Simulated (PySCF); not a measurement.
Static response to an electric field

Species: C3H7OP.
Atom-mapped SMILES: `[O:1]=[PH:2]1[CH2:3][CH2:4][CH2:5]1` (hydrogens: H6 on P2; H7, H8 on C3; H9, H10 on C4; H11, H12 on C5)

Cartesian coordinates in Å at the GFN2-xTB, normal-mode sample at 300 K level; atoms count from 1:
```xyz
12
C3H7OP angstrom
O     -2.5664   -0.0280   -0.6398
P     -1.2666    0.1865    0.0790
C     -0.0125   -1.1869    0.0554
C      1.0885   -0.0810    0.1664
C      0.2308    1.1007   -0.3851
H     -1.4171    0.7024    1.3801
H     -0.1433   -1.9727    0.8664
H     -0.0445   -1.7195   -0.9209
H      2.0990   -0.3303   -0.3101
H      1.2172    0.1871    1.2479
H      0.3743    1.1729   -1.4342
H      0.3418    2.0824    0.0097
```

Level: CAM-B3LYP/def2-SVPD (PySCF), static field, nuclei fixed, core orbitals frozen in the response. The polarisability tensor in these axes (au):

```
x   68.77 -0.20  1.44
y   -0.20 59.41  0.28
z    1.44  0.28 53.82
```

Give the principal values, the mean and the anisotropy Δα = √{½[(α1 − α2)² + (α2 − α3)² + (α1 − α3)²]}.

Principal values 53.67, 59.42 and 68.91 au; mean 60.67 au = 8.99 Å³ = 10.00 × 10⁻⁴⁰ C²·m²/J; Δα = 13.34 au (22 % of the mean).

What is the dipole moment, and where does it point?

(4.37, 0.45, 1.64) D, 4.69 D in size, pointing from the negative to the positive side. Measured along this direction, the outermost atoms are O1 at the negative end and H9 at the positive end.

Find the Langevin capture rate constant for H3+ (3.023 u) meeting this molecule (90.023 u), k = 2.342 × 10⁻⁹ cm³/s × √(α in Å³ / reduced mass in u).

The reduced mass is 2.93 u, so k = 4.11 × 10⁻⁹ cm³/s. The formula leaves out the permanent dipole, which adds to the capture rate.

In a dilute gas of rigid molecules at 298 K, how does the orientational term μ²/3kT compare with the electronic polarisability?

In Gaussian units μ²/3kT = 178.19 Å³ against 8.99 Å³, a ratio of 19.82; the Debye molar polarisation (4π/3)N_A(α + μ²/3kT) is 472.2 cm³/mol, leaving out the vibrational part.

Molar refractivity from α?

Lorentz–Lorenz: R = (4π/3)N_A α = 2.5225 cm³/(mol·Å³) × 8.99 Å³ = 22.7 cm³/mol, in the limit of long wavelengths.

Rayleigh depolarisation ratio (linearly polarised light, static tensor)?

ρ = 3Δα²/(45ᾱ² + 4Δα²) = 533.6/(165615 + 711.4) = 0.00321.

This is a thermally displaced structure (GFN2-xTB, normal-mode sample at 300 K), isolated molecule.

The run behind these numbers computed excited states as well. On Arm Neoverse V1, one thread, no GPU (shared host), this took 18 s.
